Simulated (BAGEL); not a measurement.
# C5H8 (cis-1,3-Pentadiene) at HF/3-21G (density fitting with cc-pvqz-jkfit)

Aim: the energy change on altering one bond length of C5H8 (cis-1,3-Pentadiene) at HF/3-21G (density fitting with cc-pvqz-jkfit), from 2 runs. 

The calculation is run with BAGEL 1.2.2.

### 1 The structure to begin with

The species is C5H8 (13 atoms), meant as a singlet with charge 0. As SMILES, `C=C/C=C\C`. The coordinates come from a PBE0-D4/def2-TZVP relaxation. This is one conformer, not always the lowest.

Bond lengths: C1–C2 1.333 Å, C2–C3 1.448 Å, C3–C4 1.337 Å, C4–C5 1.489 Å, C1–H6 1.086 Å, C1–H7 1.083 Å, C2–H8 1.086 Å, C3–H9 1.088 Å, C4–H10 1.087 Å, C5–H11 1.095 Å, C5–H12 1.095 Å, C5–H13 1.089 Å. Some angles: C1–C2–C3 123.6°, C2–C3–C4 126.7°, C3–C4–C5 127.5°, C1–C2–H8 118.6°, C3–C2–H8 117.8°, C2–C1–H6 121.3°, C2–C1–H7 121.7°, C2–C3–H9 115.5°, C4–C3–H9 117.9°, C3–C4–H10 117.2°.

### 2 A single-point energy at HF/3-21G (density fitting with cc-pvqz-jkfit)

File hf.json:

```json
{ "bagel" : [

{
  "title" : "molecule",
  "basis" : "3-21g",
  "df_basis" : "cc-pvqz-jkfit",
  "angstrom" : true,
  "geometry" : [
    { "atom" : "C", "xyz" : [   -0.087750,    1.089120,   -2.224780 ] },
    { "atom" : "C", "xyz" : [    0.190570,    0.487280,   -1.068060 ] },
    { "atom" : "C", "xyz" : [   -0.810270,    0.159170,   -0.074530 ] },
    { "atom" : "C", "xyz" : [   -0.600940,   -0.441370,    1.101940 ] },
    { "atom" : "C", "xyz" : [    0.696870,   -0.909170,    1.661230 ] },
    { "atom" : "H", "xyz" : [   -1.104050,    1.369260,   -2.483640 ] },
    { "atom" : "H", "xyz" : [    0.686340,    1.320200,   -2.946140 ] },
    { "atom" : "H", "xyz" : [    1.222590,    0.225890,   -0.852940 ] },
    { "atom" : "H", "xyz" : [   -1.830410,    0.437560,   -0.328870 ] },
    { "atom" : "H", "xyz" : [   -1.469340,   -0.614670,    1.733010 ] },
    { "atom" : "H", "xyz" : [    0.663630,   -1.984780,    1.863180 ] },
    { "atom" : "H", "xyz" : [    0.901360,   -0.420670,    2.619550 ] },
    { "atom" : "H", "xyz" : [    1.541390,   -0.717820,    1.000060 ] }
  ]
},
{ "title" : "hf" },
{ "title" : "print", "file" : "orbitals.molden", "orbitals" : true }

]}
```

Command:

```console
BAGEL_NUM_THREADS=1 BAGEL hf.json > hf.out
```

Log:

```text
* using 1 threads per process

  ===============================================================
  ===============================================================

  *** Geometry ***

  { "atom" : "C", "xyz" : [     -0.165823,      2.058139,     -4.204225 ] },
  { "atom" : "C", "xyz" : [      0.360125,      0.920826,     -2.018341 ] },
  { "atom" : "C", "xyz" : [     -1.531188,      0.300788,     -0.140841 ] },
  { "atom" : "C", "xyz" : [     -1.135612,     -0.834068,      2.082365 ] },
  { "atom" : "C", "xyz" : [      1.316893,     -1.718082,      3.139270 ] },
  { "atom" : "H", "xyz" : [     -2.086352,      2.587526,     -4.693399 ] },
  { "atom" : "H", "xyz" : [      1.296995,      2.494816,     -5.567398 ] },
  { "atom" : "H", "xyz" : [      2.310360,      0.426870,     -1.611823 ] },
  { "atom" : "H", "xyz" : [     -3.458974,      0.826869,     -0.621474 ] },
  { "atom" : "H", "xyz" : [     -2.776650,     -1.161558,      3.274914 ] },
  { "atom" : "H", "xyz" : [      1.254079,     -3.750691,      3.520900 ] },
  { "atom" : "H", "xyz" : [      1.703324,     -0.794951,      4.950232 ] },
  { "atom" : "H", "xyz" : [      2.912805,     -1.356483,      1.889840 ] },

  Number of auxiliary basis functions:      938

  Since a DF basis is specified, we compute 2- and 3-index integrals:
    o Being stored without compression. Storage requirement is 0.028 GB

  Number of basis functions:       61
  Number of electrons      :       38

    * METHOD: MOLECULE                             0.95

  *** RHF ***

  === Nuclear Repulsion ===
   156.3129980822

      * DIIS with orbital gradients will be used.

  === RHF iteration (3-21g) ===
      0       -192.78650642          0.01623134           0.11
      1       -192.87112415          0.00389825           0.11
      2       -192.87759766          0.00136750           0.10
      3       -192.87828281          0.00021777           0.11
      4       -192.87830242          0.00007524           0.11
      5       -192.87830621          0.00001810           0.11
      6       -192.87830649          0.00000770           0.12
      7       -192.87830654          0.00000324           0.10
      8       -192.87830655          0.00000068           0.10
      9       -192.87830655          0.00000019           0.10
     10       -192.87830655          0.00000009           0.10
     11       -192.87830655          0.00000002           0.10
     12       -192.87830655          0.00000001           0.11
    * SCF iteration converged.

    * Permanent dipole moment:
           (   -0.063166,     0.083542,    -0.152977) a.u.

    * METHOD: HF                                   1.62

    * METHOD: PRINT                                0.01

  ===============================================================
```

Wall time 2.8 s (1 thread of Arm Neoverse V2, shared host); peak memory 0.14 GiB.

### 3 The distorted shape, same level

File hf.json:

```json
{ "bagel": [

{
  "title": "molecule",
  "basis": "3-21g",
  "df_basis": "cc-pvqz-jkfit",
  "angstrom": true,
  "geometry": [
    { "atom": "C", "xyz": [      -0.282422,       1.159290,      -2.308674 ] },
    { "atom": "C", "xyz": [      -0.004102,       0.557450,      -1.151954 ] },
    { "atom": "C", "xyz": [      -1.004942,       0.229340,      -0.158424 ] },
    { "atom": "C", "xyz": [      -0.795612,      -0.371200,       1.018046 ] },
    { "atom": "C", "xyz": [       0.696870,      -0.909170,       1.661230 ] },
    { "atom": "H", "xyz": [      -1.298722,       1.439430,      -2.567534 ] },
    { "atom": "H", "xyz": [       0.491668,       1.390370,      -3.030034 ] },
    { "atom": "H", "xyz": [       1.027918,       0.296060,      -0.936834 ] },
    { "atom": "H", "xyz": [      -2.025082,       0.507730,      -0.412764 ] },
    { "atom": "H", "xyz": [      -1.664012,      -0.544500,       1.649116 ] },
    { "atom": "H", "xyz": [       0.663630,      -1.984780,       1.863180 ] },
    { "atom": "H", "xyz": [       0.901360,      -0.420670,       2.619550 ] },
    { "atom": "H", "xyz": [       1.541390,      -0.717820,       1.000060 ] }
  ]
},

{
  "title": "hf"
},

{
  "title": "print",
  "file": "orbitals.molden",
  "orbitals": true
}

]}
```

Command:

```console
BAGEL_NUM_THREADS=1 BAGEL hf.json > hf.out
```

Log:

```text
* using 1 threads per process

  ===============================================================
  ===============================================================

  *** Geometry ***

  { "atom" : "C", "xyz" : [     -0.533700,      2.190741,     -4.362762 ] },
  { "atom" : "C", "xyz" : [     -0.007752,      1.053428,     -2.176878 ] },
  { "atom" : "C", "xyz" : [     -1.899065,      0.433390,     -0.299378 ] },
  { "atom" : "C", "xyz" : [     -1.503489,     -0.701466,      1.923828 ] },
  { "atom" : "C", "xyz" : [      1.316893,     -1.718082,      3.139270 ] },
  { "atom" : "H", "xyz" : [     -2.454229,      2.720128,     -4.851936 ] },
  { "atom" : "H", "xyz" : [      0.929118,      2.627419,     -5.725934 ] },
  { "atom" : "H", "xyz" : [      1.942483,      0.559472,     -1.770360 ] },
  { "atom" : "H", "xyz" : [     -3.826850,      0.959471,     -0.780011 ] },
  { "atom" : "H", "xyz" : [     -3.144527,     -1.028956,      3.116378 ] },
  { "atom" : "H", "xyz" : [      1.254079,     -3.750691,      3.520900 ] },
  { "atom" : "H", "xyz" : [      1.703324,     -0.794951,      4.950232 ] },
  { "atom" : "H", "xyz" : [      2.912805,     -1.356483,      1.889840 ] },

  Number of auxiliary basis functions:      938

  Since a DF basis is specified, we compute 2- and 3-index integrals:
    o Being stored without compression. Storage requirement is 0.028 GB

  Number of basis functions:       61
  Number of electrons      :       38

    * METHOD: MOLECULE                             0.92

  *** RHF ***

  === Nuclear Repulsion ===
   152.5747172927

      * DIIS with orbital gradients will be used.

  === RHF iteration (3-21g) ===
      0       -192.77322804          0.01579991           0.11
      1       -192.85449667          0.00393003           0.10
      2       -192.86069979          0.00150422           0.10
      3       -192.86147260          0.00033822           0.11
      4       -192.86151144          0.00007009           0.10
      5       -192.86151562          0.00002102           0.10
      6       -192.86151594          0.00000988           0.10
      7       -192.86151602          0.00000396           0.10
      8       -192.86151603          0.00000106           0.10
      9       -192.86151603          0.00000040           0.11
     10       -192.86151603          0.00000013           0.10
     11       -192.86151603          0.00000006           0.10
     12       -192.86151603          0.00000001           0.10
     13       -192.86151603          0.00000000           0.10
    * SCF iteration converged.

    * Permanent dipole moment:
           (   -0.076021,     0.073237,    -0.127610) a.u.

    * METHOD: HF                                   1.68

    * METHOD: PRINT                                0.01

  ===============================================================
```

It took 2.9 s on 1 thread of Arm Neoverse V2, shared host; peak memory 0.14 GiB.

### 4 What came out

Level: HF/3-21G (density fitting with cc-pvqz-jkfit).

```
                                                         quantity          value
                                        first shape: total energy  -192.87831 Eh
                                       first shape: dipole moment         0.47 D
                                         first shape: HOMO energy       -8.40 eV
                                         first shape: LUMO energy        3.59 eV
                                       first shape: HOMO–LUMO gap       11.99 eV
                                    distorted shape: total energy  -192.86152 Eh
                                   distorted shape: dipole moment         0.42 D
                                     distorted shape: HOMO energy       -8.54 eV
                                     distorted shape: LUMO energy        3.57 eV
                                   distorted shape: HOMO–LUMO gap       12.11 eV
energy change with the C4–C5 bond stretched from 1.489 to 1.712 Å       0.457 eV
```

**Reading.** With the C4–C5 bond stretched from 1.489 to 1.712 Å the energy rises by 0.46 eV (10.5 kcal/mol). The first shape isn't relaxed at this level, so the change isn't measured from a minimum.
